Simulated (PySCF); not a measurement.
SMILES N[C@@]12CC[C@@H]1C2, C₅H₉N

Molfile (atoms numbered from 1):
```
C5H9N
     RDKit          3D

 15 16  0  0  0  0  0  0  0  0999 V2000
   -1.4102    0.1065   -1.4312 N   0  0  0  0  0  0  0  0  0  0  0  0
   -0.5231   -0.0243   -0.3306 C   0  0  1  0  0  0  0  0  0  0  0  0
    0.6035   -1.0576   -0.1641 C   0  0  0  0  0  0  0  0  0  0  0  0
    1.4694    0.0336    0.5001 C   0  0  0  0  0  0  0  0  0  0  0  0
    0.3351    1.0347    0.3222 C   0  0  2  0  0  0  0  0  0  0  0  0
   -0.8883    0.5138    1.0186 C   0  0  0  0  0  0  0  0  0  0  0  0
   -0.9094    0.0913   -2.3133 H   0  0  0  0  0  0  0  0  0  0  0  0
   -2.1023   -0.6357   -1.4386 H   0  0  0  0  0  0  0  0  0  0  0  0
    0.3594   -1.9215    0.4550 H   0  0  0  0  0  0  0  0  0  0  0  0
    1.0104   -1.4030   -1.1134 H   0  0  0  0  0  0  0  0  0  0  0  0
    2.3590    0.2816   -0.0748 H   0  0  0  0  0  0  0  0  0  0  0  0
    1.7550   -0.1583    1.5344 H   0  0  0  0  0  0  0  0  0  0  0  0
    0.4614    2.0762    0.0808 H   0  0  0  0  0  0  0  0  0  0  0  0
   -1.7392    1.1772    1.0351 H   0  0  0  0  0  0  0  0  0  0  0  0
   -0.7850   -0.1065    1.8977 H   0  0  0  0  0  0  0  0  0  0  0  0
  2  1  1  6
  2  3  1  0
  3  4  1  0
  4  5  1  0
  5  6  1  0
  5  2  1  0
  6  2  1  0
  1  7  1  0
  1  8  1  0
  3  9  1  0
  3 10  1  0
  4 11  1  0
  4 12  1  0
  5 13  1  6
  6 14  1  0
  6 15  1  0
M  END
```

Level of theory: TDDFT CAM-B3LYP/aug-cc-pVDZ circular dichroism and optical rotation, one conformer, gas phase (PySCF). Geometry: GFN2-xTB.

The molecule is flexible and this is one conformer; a measurement averages over conformers.

(1) Draw the ECD and absorption spectra from the lowest 12 states, each a Gaussian of half-width 0.35 eV at 1/e height.

Results:

(1) 
| E (eV) | λ (nm) | Δε (L mol⁻¹ cm⁻¹) | ε (L mol⁻¹ cm⁻¹) |
| --- | --- | --- | --- |
| 5.23 | 237 | +0.61 | 201 |
| 5.33 | 233 | +1.28 | 420 |
| 5.43 | 228 | +2.27 | 743 |
| 5.53 | 224 | +3.41 | 1120 |
| 5.63 | 220 | +4.36 | 1430 |
| 5.73 | 216 | +4.74 | 1550 |
| 5.83 | 213 | +4.37 | 1440 |
| 5.93 | 209 | +3.42 | 1150 |
| 6.03 | 206 | +2.27 | 844 |
| 6.13 | 202 | +1.26 | 659 |
| 6.23 | 199 | +0.62 | 685 |
| 6.33 | 196 | +0.40 | 919 |
| 6.43 | 193 | +0.63 | 1270 |
| 6.53 | 190 | +1.17 | 1620 |
| 6.63 | 187 | +1.73 | 1850 |
| 6.73 | 184 | +1.87 | 1950 |
| 6.83 | 182 | +1.31 | 2040 |
| 6.93 | 179 | +0.13 | 2240 |
| 7.03 | 176 | -1.33 | 2600 |
| 7.13 | 174 | -2.86 | 3060 |
| 7.23 | 171 | -4.57 | 3460 |
| 7.33 | 169 | -6.64 | 3680 |
| 7.43 | 167 | -8.82 | 3620 |

Δε uses R in velocity form, ε uses f in length form. Only the states computed contribute, so the short-wavelength end is incomplete.

Cost: the PySCF run behind this (15 atoms in its input) took 54 s of wall time on one thread of Intel Xeon Platinum 8488C, with a peak memory of 0.92 GiB. The host was shared with other jobs, which can slow a run.
